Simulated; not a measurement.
# C5H2N: the cost of one run

Computed with the Python package of the program. Level of theory: B3LYP/def2-SVP.

**1. The system**

Bond lengths: C1–C2 1.200 Å, C2–C3 1.540 Å, C3–C4 1.200 Å, C4–C5 1.540 Å, C5–N6 1.461 Å, C1–H7 1.065 Å, N6–H8 1.019 Å. Angles: C1–C2–C3 180.0°, C2–C1–H7 180.0°, C2–C3–C4 180.0°, C3–C4–C5 180.0°, C4–C5–N6 180.0°, C5–N6–H8 180.0°.

No structure file is read: the coordinates are typed or built in the script.

**2. The script**

Input file run_freq.py:

```python
# -*- coding: utf-8 -*-
"""Harmonic frequencies of C5H2N(+) at its relaxed geometry."""

import warnings

import dft
import numpy as np

params = {
    "basis_set": "def2-SVP",
    "xc": "b3lyp",
    "charge": 1,
}

warnings.simplefilter("ignore", dft.DeckWarning)

c5h2n = (
    dft.Crystal.molecule()
    .atom("C", (2.8548, -1.7357, -0.6276))
    .atom("C", (1.847, -1.123, -0.4061))
    .atom("C", (0.5537, -0.3367, -0.1218))
    .atom("C", (-0.454, 0.276, 0.0998))
    .atom("C", (-1.747, 1.0622, 0.3841))
    .atom("N", (-2.9741, 1.8083, 0.6539))
    .atom("H", (3.7491, -2.2795, -0.8242))
    .atom("H", (-3.8296, 2.3285, 0.842))
)

calculation = (
    c5h2n.calculation()
    .basis(gaussian=params["basis_set"])
    .functional(params["xc"])
    .charge(params["charge"])
)
symbols = [site.symbol for site in c5h2n.cartesian_sites]
start = np.array([site.position_ang for site in c5h2n.cartesian_sites], dtype=float)
report = calculation.relax(force_tolerance=0.003).run().report
end = np.array(report["positions_ang"])

print("final positions (A) and the move of each atom")
for symbol, xyz, old in zip(symbols, end, start):
    print(f"{symbol:2s} {xyz[0]:10.5f} {xyz[1]:10.5f} {xyz[2]:10.5f}   {np.linalg.norm(xyz - old):7.4f}")

# frequencies need a stationary point, so they are taken at the relaxed geometry
minimum = dft.Crystal.molecule()
for symbol, place in zip(symbols, end):
    minimum = minimum.atom(symbol, place.tolist())
vibrating = (
    minimum.calculation()
    .basis(gaussian=params["basis_set"])
    .functional(params["xc"])
    .charge(params["charge"])
    .phonons(temperatures=(200, 600, 100))
)
vib = vibrating.run().report["vibrations"]
sums = vib["harmonic_sums"]
modes = [m["omega_inv_cm"] for m in sums["modes_at_gamma"] if m["rigid_motion"] == "no"]
for number, w in enumerate(modes, start=1):
    print(f"mode {number:2d} {w:9.1f} 1/cm {w / 8065.544 * 1000:8.2f} meV")
print("imaginary modes:", sum(w < 0 for w in modes), " zero-point energy:", round(sums["zero_point_energy_ev"], 4), "eV")
print("T (K)   F_vib (eV)   S_vib (meV/K)   C_vib (meV/K)")
for row in zip(sums["temperatures_k"], sums["vibrational_free_energy_ev"], vib["entropy_ev_per_k"], vib["heat_capacity_ev_per_k"]):
    print(f"{row[0]:6.1f} {row[1]:11.4f} {1000 * row[2]:13.4f} {1000 * row[3]:15.4f}")
```

**3. What the engine is handed**

The package turns the script's settings into the engine's input (first run):

```yaml
crystal:
  periodic: [false, false, false]
  atoms:
    - { symbol: C, position_ang: [2.8548, -1.7357, -0.6276] }
    - { symbol: C, position_ang: [1.847, -1.123, -0.4061] }
    - { symbol: C, position_ang: [0.5537, -0.3367, -0.1218] }
    - { symbol: C, position_ang: [-0.454, 0.276, 0.0998] }
    - { symbol: C, position_ang: [-1.747, 1.0622, 0.3841] }
    - { symbol: "N", position_ang: [-2.9741, 1.8083, 0.6539] }
    - { symbol: H, position_ang: [3.7491, -2.2795, -0.8242] }
    - { symbol: H, position_ang: [-3.8296, 2.3285, 0.842] }
basis:
  gaussian:
    orbitals: def2-SVP
hamiltonian:
  xc: b3lyp
total_charge: 1.0
relax:
  f_tol: 0.003
```

**4. Running it**

On the command line:

```
$ python run_freq.py
```

Q: Estimate wall time and peak memory on 1 thread of Arm Neoverse N1, shared host.

About 3.8 min, with a peak of 0.26 GiB.
